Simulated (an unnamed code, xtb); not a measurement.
Redistribution: CF4 + C3H8S → CHF3S + C3H7F

Gas-phase species: CF4 (tetrafluoromethane) `FC(F)(F)F`, singlet; C3H8S (2-propanethiol) `CC(C)S`, singlet; CHF3S `FC(F)(F)S`, singlet; C3H7F (2-fluoropropane) `CC(C)F`, singlet. The partners trade F for SH; both sit on C, so the bond types are kept.

Shapes, held fixed at every level: PBE0-D4/def2-TZVP. Flexible molecules stand in one conformer, not always the lowest. Programs: unnamed code, xtb 6.7.1. The zero-point and thermal change to 298 K, harmonic and unscaled (PBE0-D4/def2-TZVP), is -1.3 kJ/mol.

(1) Estimate ΔH(298 K) of this reaction.

Results:

(1) The highest level, CCSD(T)/CBS estimate, gives ΔH(298 K) = +47.0 kJ/mol; the levels span +38.1 to +66.9. The column of differences is taken from that level and isn't an error. No measured value is set beside it here. The CBS estimate extrapolates MP2 from def2-TZVPP and def2-QZVPP and adds CCSD(T) − MP2 in the triple-zeta set, cores frozen.

```json
{"level": "GFN0-xTB", "kind": "semi-empirical", "ΔH(298 K) (kJ/mol)": "+51.6", "less CCSD(T)/CBS estimate": "+4.6"}
{"level": "HF/def2-TZVPP", "kind": "Hartree–Fock", "ΔH(298 K) (kJ/mol)": "+52.1", "less CCSD(T)/CBS estimate": "+5.1"}
{"level": "PBE-D4/def2-TZVPP", "kind": "GGA", "ΔH(298 K) (kJ/mol)": "+38.1", "less CCSD(T)/CBS estimate": "-8.9"}
{"level": "r2SCAN-D4/def2-TZVPP", "kind": "meta-GGA", "ΔH(298 K) (kJ/mol)": "+42.6", "less CCSD(T)/CBS estimate": "-4.4"}
{"level": "PBE0-D4/def2-TZVPP", "kind": "global hybrid", "ΔH(298 K) (kJ/mol)": "+47.7", "less CCSD(T)/CBS estimate": "+0.7"}
{"level": "r2SCAN0-D4/def2-TZVPP", "kind": "global hybrid", "ΔH(298 K) (kJ/mol)": "+50.4", "less CCSD(T)/CBS estimate": "+3.4"}
{"level": "wB97M-V/def2-TZVPP", "kind": "range-separated hybrid", "ΔH(298 K) (kJ/mol)": "+42.9", "less CCSD(T)/CBS estimate": "-4.1"}
{"level": "CCSD/def2-SVP", "kind": "coupled cluster or CI", "ΔH(298 K) (kJ/mol)": "+66.9", "less CCSD(T)/CBS estimate": "+19.9"}
{"level": "CCSD(T)/CBS estimate", "kind": "coupled cluster or CI", "ΔH(298 K) (kJ/mol)": "+47.0", "less CCSD(T)/CBS estimate": "0.0"}
```

Timing: wall time on various Intel Xeon processors (where recorded). For example: CCSD(T)/def2-SVP single point in the unnamed code (4 runs, 5 to 12 atoms), 1.6 to 3.5 s each on 2 to 4 threads; wB97M-V/def2-TZVPP single point in the unnamed code (4 runs, 5 to 12 atoms), 6 to 9 s each on 2 to 4 threads; PBE0-D4/def2-TZVP vibrational analysis in the unnamed code (4 runs, 5 to 12 atoms), 22 s to 2 min each on 2 to 4 threads. Each time covers all that its run computed. Some hosts were shared with other jobs. The unnamed code was a development build.
